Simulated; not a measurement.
Reaction: C2H8N2 (ethane-1,2-diamine, SMILES NCCN) → NH2 (SMILES [NH2], doublet) + C2H6N (SMILES [CH2]CN, doublet) (the C-N bond breaks)
Each species at its own B3LYP-D3(BJ)/def2-TZVP minimum, one conformer.

Total energies in hartree. UHF or UKS for unpaired electrons; spin-orbit terms are left out. Cores are frozen in correlated methods. No relativity.

```tsv
species	HF/cc-pVTZ	CCSD(T)/cc-pVTZ	HF/cc-pVQZ	CCSD(T)/cc-pVQZ	CCSD(T)/cc-pVDZ	CCSDT(Q)/cc-pVDZ
1: C2H8N2 (ethane-1,2-diamine, SMILES NCCN)	-189.34813	-190.20347	-189.36253	-190.26454	-189.99114	-189.99324
2: NH2 (SMILES [NH2], doublet)	-55.58579	-55.79359	-55.59045	-55.81078	-55.73272	-55.73328
3: C2H6N (SMILES [CH2]CN, doublet)	-133.67052	-134.26688	-133.68023	-134.30825	-134.12038	-134.12209
```

### Question
Work out the bond dissociation energy (0 K, harmonic B3LYP-D3(BJ) zero-point energies) in kcal/mol: take Hartree-Fock from cc-pVQZ, extrapolate the CCSD(T) correlation energy as X^-3 (X = 3, 4), and add CCSDT(Q) - CCSD(T) in cc-pVDZ. The further terms named in the bracket sum to -0.01341 hartree. 1 hartree = 627.51 kcal/mol.

### Answer

Species 1: correlation (64·(-0.90201) - 27·(-0.85534))/37 = -0.93607; step -0.00210; E1 = -189.36253 + (-0.93607) + (-0.00210) = -190.30070
Species 2: correlation (64·(-0.22033) - 27·(-0.20780))/37 = -0.22947; step -0.00056; E2 = -55.59045 + (-0.22947) + (-0.00056) = -55.82048
Species 3: correlation (64·(-0.62802) - 27·(-0.59636))/37 = -0.65112; step -0.00171; E3 = -133.68023 + (-0.65112) + (-0.00171) = -134.33306
-1·E1 +1·E2 +1·E3 -0.01341 = 0.13375 hartree = 83.9 kcal/mol.
